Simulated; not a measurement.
1T (CdI2-type) ZrSe₂

Level of theory: r²SCAN (PAW).

Numerical settings: plane-wave cutoff 600 eV, 12×12×6 k mesh (along the axes of the cell as run), finite displacements, scalar-relativistic PAW data made under PBE.

Cell (relaxed at this level):

```xyz
3
Lattice="3.8093 0.0000 0.0000 -1.9047 3.2990 0.0000 0.0000 0.0000 6.4160" Properties=species:S:1:pos:R:3 pbc="T T T"
Zr     0.0000     0.0000     0.0000
Se     0.0000     2.1993     1.5622
Se     1.9047     1.0997     4.8538
```

high-frequency dielectric constant (mean over three axes): 9.80
dielectric constant ε0 (ions relaxed) (mean over three axes): 38.3

Note: the cell comes from a level without a dispersion term, which matters for the spacing of layers, chains or molecules; the cell has widely spaced layers and the level no dispersion term, so their spacing and the moduli can rest on weak binding.

Cost on a shared machine: about 40 core-minutes (a rough figure).

The program is a first-principles code.
